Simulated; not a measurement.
Computed with an electronic-structure code on PBE0-D4/def2-TZVP structures; ΔE is electronic, products minus reactants. CCSD(T)/CBS is the MP2 limit (def2-TZVPP, def2-QZVPP) plus CCSD(T) − MP2 in def2-TZVPP, frozen cores. This one scheme is used for every species. DFT in def2-TZVPP. HSE06 is defined as in plane-wave codes.

Reaction (hydrogenolysis of a C–C bond): `Cc1ccno1` + H₂ → `c1cnoc1` + CH₄

```json
{"level": "HSE06", "ΔE (kcal/mol)": "-11.2"}
{"level": "MP2/def2-SVP", "ΔE (kcal/mol)": "-9.9"}
```

Problem. What does CCSD(T)/CBS give? (Estimate.)

Solution. The calculation gave: -10.5 kcal/mol. The listed levels differ from it by -0.7, 0.6 kcal/mol.

Problem. What do rigid-rotor, harmonic-oscillator terms from PBE0-D4/def2-TZVP frequencies (298.15 K, 1 bar) make of the CCSD(T)/CBS value? (Best estimate.)

Solution. The calculation gave: ΔZPE = +4.4 kcal/mol, ΔH = -6.9 kcal/mol, ΔS = 20 J/(mol·K), ΔG = -8.3 kcal/mol.

Largest T1 diagnostic among the species: 0.016.

Leaving LDA and LC-ωPBE aside and taking each functional with its dispersion term where it has one, the values, not all of them listed here, spread over 3.1 kcal/mol, from B2PLYP to revPBE-D4. LDA lies +2.4 kcal/mol from PBE without D4. The D4 term adds +1.9 kcal/mol with B3LYP and +1.1 kcal/mol with PBE0; it sums over pairs of atoms, weighted by their polarisabilities, and B3LYP, whose exchange is more repulsive, gets the larger term.

B3LYP here is the variant with VWN-RPA as its local correlation; programs differ in this.

CCSD(T)/CBS has its own doubt, a few kJ/mol and more with outer-core shells, so smaller differences from it don't rank the levels.

Wall-clock times of runs on species here (2 to 11 atoms): revPBE-D4/def2-TZVPP single point (4 runs), 0.1 to 2 s each; CCSD(T)/def2-SVP single point (4 runs), 0.1 to 4.8 s each; PBE0-D4/def2-TZVP relaxation (4 runs), 0.15 to 29 s each; PBE0-D4/def2-TZVP vibrational analysis (4 runs), 0.15 s to 2.1 min each. They ran on 2 to 4 threads of Arm Neoverse V2 or Intel Xeon Platinum 8488C (where recorded). Some hosts were shared, so the times are rough. The program was a development build.
